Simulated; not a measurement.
The input, for the program:

```yaml
crystal:
  periodic: [false, false, false]
  atoms:
    - {symbol: As, position_ang: [0.000000, 0.000000, 0.000000]}
    - {symbol: Na, position_ang: [0.000000, 0.000000, 2.226000]}
basis:
  gaussian: {orbitals: cc-pVDZ}
hamiltonian: {xc: {name: PBE0}}
```

```sh
$ dft run in.yaml --threads 1 --pin off --events-out ev --progress --plain --max-ram 2393MiB
```

Problem. Roughly how long does this take on 1 thread of AMD EPYC 7B13, shared host, and how much host memory?

Solution. 1.8 s wall and 0.11 GiB.

```
496 factors; integrals over basis functions are off by at most 4.0e-4 eV
mean field evaluation 1: about -65242.6611 eV, gradient 1.1e1 eV
mean field evaluation 2: about -65242.3787 eV, gradient 1.5e1 eV
mean field evaluation 4: about -65243.4077 eV, gradient 5.5e-1 eV
mean field evaluation 8: about -65243.4227 eV, gradient 1.8e-2 eV
mean field evaluation 16: about -65243.3481 eV, gradient 4.3e0 eV
mean field -65243.42274310 eV, -2397.6515622285 hartree, gradient 3.9e-5 eV, S^2 0.000000; 2 other end points of the search recorded, 0 dependent functions left out
reference -65243.42278320 eV, -2397.6515637021 hartree; 22, 22 occupied and 23, 23 virtual orbitals, 496 factors
Total energy: -65243.42278320 eV, -2397.6515637021 hartree
```
